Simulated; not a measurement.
Reaction: CH4S (SMILES CS) → CH3 (SMILES [CH3], doublet) + HS (SMILES [SH], doublet) (the C-S bond breaks)
Each species at its own B3LYP-D3(BJ)/def2-TZVP minimum.

Total energies in hartree. UHF or UKS for unpaired electrons; spin-orbit terms are left out. Cores are frozen in correlated methods. No relativity.

```tsv
species	HF/cc-pV(T+d)Z	CCSD(T)/cc-pV(T+d)Z	HF/cc-pV(Q+d)Z	CCSD(T)/cc-pV(Q+d)Z	CCSD(T)/cc-pV(D+d)Z	CCSDT(Q)/cc-pV(D+d)Z
1: CH4S (methanethiol, SMILES SC)	-437.75855	-438.17177	-437.76503	-438.20283	-438.06168	-438.06294
2: CH3 (SMILES [CH3], doublet)	-39.57748	-39.76098	-39.58026	-39.77245	-39.71583	-39.71634
3: HS (SMILES [SH], doublet)	-398.10608	-398.28901	-398.10985	-398.30558	-398.22993	-398.23055
```

Task: Work out the bond dissociation energy (enthalpy at 298 K, B3LYP-D3(BJ) rigid-rotor harmonic-oscillator terms) in kcal/mol: take Hartree-Fock from cc-pV(Q+d)Z, extrapolate the CCSD(T) correlation energy as X^-3 (X = 3, 4), and add CCSDT(Q) - CCSD(T) in cc-pV(D+d)Z. The further terms named in the bracket sum to -0.00734 hartree. 1 hartree = 627.51 kcal/mol.

Result: 
Species 1: correlation (64·(-0.43780) - 27·(-0.41322))/37 = -0.45574; step -0.00126; E1 = -437.76503 + (-0.45574) + (-0.00126) = -438.22203
Species 2: correlation (64·(-0.19219) - 27·(-0.18350))/37 = -0.19853; step -0.00051; E2 = -39.58026 + (-0.19853) + (-0.00051) = -39.77930
Species 3: correlation (64·(-0.19573) - 27·(-0.18293))/37 = -0.20507; step -0.00062; E3 = -398.10985 + (-0.20507) + (-0.00062) = -398.31554
-1·E1 +1·E2 +1·E3 -0.00734 = 0.11985 hartree = 75.2 kcal/mol.
